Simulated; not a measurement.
Frontier orbitals of C2HFO.

Z-matrix (Å, degrees):
```
C
F 1 1.315
O 1 1.206 2 124.3
C 1 1.396 2 125.3 3 171.3
H 4 1.096 1 113.1 2 103.6
```

Total charge 0; spin multiplicity 1. The bonds changed during the relaxation, so this is another structure than the one it started from. All single points use the PBE0-D4/def2-TZVP geometry. Basis def2-TZVPP, the Gaussian-basis code of the program.

A caution on the coupled-cluster cation, which keeps the state that its UHF reference found: large T1 diagnostic of the cation; spin contamination of the cation.

```tsv
functional	HOMO (eV)	LUMO (eV)	gap (eV)
PBE	-6.60	-5.02	1.58
PBE0	-8.05	-3.91	4.14
ωB97M-V	-10.39	-1.57	8.82
```

Q: What is the vertical ionisation energy at frozen-core CCSD(T)/CBS(def2)? (An estimate is asked.)

A: the program gave: 10.97 eV (T1 of the cation 0.088).

A quarter of exact exchange (PBE0) shifts PBE's HOMO by −1.45 eV and its LUMO by +1.11 eV; full exchange at long range (ωB97M-V) shifts them by −3.80 and +3.45 eV. The gap opens from 1.58 to 8.83 eV, since occupied levels lose self-interaction and empty ones feel all the electrons. −ε(HOMO) differs from that ionisation energy by −4.37 eV with PBE and −0.58 eV with ωB97M-V.

Wall times of runs on this molecule (5 atoms): PBE0-D4/def2-TZVPP single point, 1.3 s; B97M-V/def2-TZVPP single point, 4.1 s; wB97M-V/def2-TZVPP single point, 5.5 s; CCSD(T)/def2-TZVPP single point, 19 s; PBE0-D4/def2-TZVP relaxation, 21 s; PBE0-D4/def2-TZVP vibrational analysis, 34 s. They ran on 2 threads of Arm Neoverse V1. The hosts were shared with other jobs. The program was a development build.
